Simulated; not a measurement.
Consider the isomerisation: `FC1COC1` → `OC1(F)CC1`.

Program: an electronic-structure code. Geometries: PBE0-D4/def2-TZVP. ΔE: electronic, gas phase. CCSD(T)/CBS adds triple-zeta CCSD(T) − MP2 to the extrapolated MP2 energy (def2 sets, frozen cores). DFT in def2-TZVPP. B3LYP here is the variant with VWN-RPA as its local correlation; programs differ in this. One conformer a species, not always the lowest.

CCSD(T)/CBS gives -0.42 eV.

Problem. Another level gave -0.41 eV. Which?
A. ωB97M-V/def2-TZVPP
B. HF/def2-TZVPP
C. B3LYP-D4/def2-TZVPP
D. r2SCAN/def2-TZVPP

Solution. C. B3LYP-D4 -0.41, r2SCAN -0.51, ωB97M-V -0.45, HF/def2-TZVPP -0.35 eV.

Largest T1 diagnostic among the species: 0.011.

In def2-TZVPP, CCSD(T) changes the Hartree–Fock value by −0.05 eV (the triples alone add −0.00 eV) and MP2 changes it by −0.14 eV.

CCSD(T)/CBS has its own doubt, a few kJ/mol and more with outer-core shells, so smaller differences from it don't rank the levels.

Wall times of runs on species here (10 atoms): PBE0-D4/def2-TZVPP single point (2 runs), 1.6 s each; CCSD(T)/def2-TZVPP single point (2 runs), 75 to 78 s each. They ran on 4 threads of Arm Neoverse V2. The hosts were shared, so the times are rough. The program was a development build.
